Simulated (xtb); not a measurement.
**C4H8S+ (SMILES CC1C[S+]C1) at GFN2-xTB**

Aim: an optimisation with harmonic vibrations of C4H8S+. 

The results are computed with xtb 6.7.1.

**1. The system as given**

The species is C4H8S+ (13 atoms), meant as a doublet with charge +1. As SMILES, `CC1C[S+]C1`. The shape is that of a GFN2-xTB optimisation. The run starts from this shape.

Bond lengths: C1–C2 1.522 Å, C2–C3 1.533 Å, C3–S4 1.799 Å, C2–C5 1.533 Å, S4–C5 1.799 Å, C1–H6 1.087 Å, C1–H7 1.087 Å, C1–H8 1.087 Å, C2–H9 1.093 Å, C3–H10 1.092 Å, C3–H11 1.093 Å, C5–H12 1.093 Å, C5–H13 1.093 Å. Some angles: C1–C2–C3 114.7°, C1–C2–C5 114.7°, C3–C2–C5 94.7°, C2–C3–S4 93.9°, C3–S4–C5 77.6°, C2–C5–S4 93.9°, C1–C2–H9 108.4°, C3–C2–H9 112.0°, C5–C2–H9 112.0°, C2–C1–H6 110.1°.

**2. An optimisation with harmonic vibrations at GFN2-xTB**

start.xyz reads:

```xyz
13
C4H8S
C     -1.39874000    -0.03731000     0.45396000
C      0.12285000    -0.07979000     0.43698000
C      0.72577000    -1.06759000    -0.56868000
S      1.63052000     0.20578000    -1.46151000
C      0.79054000     1.15271000    -0.18320000
H     -1.74258000     0.75183000     1.11736000
H     -1.79679000     0.14595000    -0.54130000
H     -1.79558000    -0.98053000     0.81976000
H      0.47444000    -0.26711000     1.45514000
H      1.39103000    -1.83339000    -0.16312000
H      0.00114000    -1.57694000    -1.20888000
H      1.49470000     1.69756000     0.45007000
H      0.10272000     1.88883000    -0.60658000
```

Command:

```
$ xtb --gfn 2 -c 1 -u 1 --ohess vtight -P 1 -- start.xyz | tee start.out
```

Log:

```text
* xtb version 6.7.1
[...]
          :  # basis functions                  34          :
[...]
          :  # electrons                        29          :
[...]
          :  Hamiltonian                  GFN2-xTB          :
[...]
          :  net charge                          1          :
          :  unpaired electrons                  1          :
[...]
   *** convergence criteria satisfied after 10 iterations ***
[...]
   *** GEOMETRY OPTIMIZATION CONVERGED AFTER 15 ITERATIONS ***
[...]
   *** convergence criteria satisfied after 3 iterations ***
[...]
         ::                     SUMMARY                     ::
         :::::::::::::::::::::::::::::::::::::::::::::::::::::
         :: total energy             -15.396572041922 Eh    ::
         :: gradient norm              0.000017614397 Eh/a0 ::
         :: HOMO-LUMO gap              4.206873142011 eV    ::
         ::.................................................::
         :: SCC energy               -15.588132910033 Eh    ::
         :: -> isotropic ES            0.095838436244 Eh    ::
         :: -> anisotropic ES         -0.007541169019 Eh    ::
         :: -> anisotropic XC          0.009888256902 Eh    ::
         :: -> dispersion             -0.006875885098 Eh    ::
         :: repulsion energy           0.191560868112 Eh    ::
         :: add. restraining           0.000000000000 Eh    ::
         :: total charge               1.000000000000 e     ::
         :::::::::::::::::::::::::::::::::::::::::::::::::::::
[...]
        15        1.0000           -0.5888349             -16.0230 (HOMO)
        16                         -0.4342352             -11.8161 (LUMO)
[...]
     #   Z          covCN         q      C6AA      α(0)
     1   6 C        3.752    -0.132    23.096     6.853
     2   6 C        4.199    -0.016    20.765     6.472
     3   6 C        3.882    -0.077    21.917     6.656
     4  16 S        2.293     0.388   126.237    18.910
     5   6 C        3.882    -0.077    21.917     6.656
     6   1 H        0.925     0.086     1.919     2.166
     7   1 H        0.925     0.072     2.066     2.248
     8   1 H        0.925     0.086     1.919     2.166
     9   1 H        0.924     0.108     1.713     2.047
    10   1 H        0.924     0.136     1.491     1.909
    11   1 H        0.924     0.145     1.426     1.868
    12   1 H        0.924     0.136     1.491     1.909
    13   1 H        0.924     0.145     1.426     1.868
[...]
molecular dipole:
                 x           y           z       tot (Debye)
 q only:        1.392       0.125      -0.961
   full:        1.440       0.117      -0.919       4.353
molecular quadrupole (traceless):
[...]
 projected vibrational frequencies (cm⁻¹)
eigval :       -0.00    -0.00     0.00     0.00     0.00     0.00
eigval :       65.98   232.90   322.37   381.14   549.38   649.98
eigval :      741.48   778.20   820.89   882.42   932.85   936.48
eigval :      954.21  1068.57  1104.70  1127.41  1153.46  1176.03
eigval :     1219.92  1260.63  1345.60  1367.11  1407.91  1469.41
eigval :     1477.15  2944.15  2951.01  2953.69  2975.67  2977.77
eigval :     3048.93  3061.62  3066.77
 reduced masses (amu)
[...]
         ::                  THERMODYNAMIC                  ::
         :::::::::::::::::::::::::::::::::::::::::::::::::::::
         :: total free energy         -15.317948865436 Eh   ::
         ::.................................................::
         :: total energy              -15.396572041922 Eh   ::
         :: zero point energy           0.107998252927 Eh   ::
         :: G(RRHO) w/o ZPVE           -0.029375076441 Eh   ::
         :: G(RRHO) contrib.            0.078623176486 Eh   ::
         :::::::::::::::::::::::::::::::::::::::::::::::::::::
[...]
          | TOTAL ENERGY              -15.396572041922 Eh   |
          | TOTAL ENTHALPY            -15.281809234767 Eh   |
          | TOTAL FREE ENERGY         -15.317948865436 Eh   |
          | GRADIENT NORM               0.000017607800 Eh/α |
[...]
```

Standard error:

```text
normal termination of xtb
```

It also wrote xtbopt.xyz:

```text
13
 energy: -15.396572041922 gnorm: 0.000017614397 xtb: 6.7.1
C           -1.39773159746746       -0.03918996342007        0.46467234255378
C            0.12213691912525       -0.07862557086241        0.43233784417581
C            0.72624327742390       -1.06657772330551       -0.57217668109208
S            1.68336670945487        0.19689739998342       -1.42247355151888
C            0.79195314461553        1.15330653570040       -0.18710689782512
H           -1.73788940523256        0.74756498265066        1.13253003499246
H           -1.80702920608147        0.14483304378577       -0.52575665185803
H           -1.78914401518782       -0.98396254411447        0.83198345730206
H            0.48531157759203       -0.26543393767308        1.44737822616800
H            1.35589539087878       -1.86167835501843       -0.16694683890906
H            0.00200269390061       -1.53947719046324       -1.24031671576419
H            1.46215393439875        1.72811976124424        0.45576442109163
H            0.10275057657959        1.86422356138801       -0.64988898938619
```

Run time: 0.66 s. Hardware: 1 thread of Intel Xeon Platinum 8488C (Sapphire Rapids), shared host.

**3. Results**

At GFN2-xTB:

```
                      quantity          value
       total energy at the end   -15.39657 Eh
   HOMO energy (partly filled)      -16.02 eV
                   LUMO energy      -11.82 eV
             dispersion energy  -18.05 kJ/mol
mean polarisability (D4 model)     61.7 bohr³
    lowest harmonic wavenumber        66 cm⁻¹
   highest harmonic wavenumber      3067 cm⁻¹
             zero-point energy   283.5 kJ/mol
```

At the final geometry: Bond lengths: C1–C2 1.521 Å, C2–C3 1.533 Å, C3–S4 1.799 Å, C2–C5 1.533 Å, S4–C5 1.799 Å, C1–H6 1.087 Å, C1–H7 1.087 Å, C1–H8 1.087 Å, C2–H9 1.094 Å, C3–H10 1.092 Å, C3–H11 1.093 Å, C5–H12 1.092 Å, C5–H13 1.093 Å. Some angles: C1–C2–C3 115.1°, C1–C2–C5 115.1°, C3–C2–C5 94.6°, C2–C3–S4 93.8°, C3–S4–C5 77.6°, C2–C5–S4 93.8°, C1–C2–H9 108.4°, C3–C2–H9 111.5°, C5–C2–H9 111.5°, C2–C1–H6 110.2°. All 33 modes are real, so the shape is a minimum at this level.
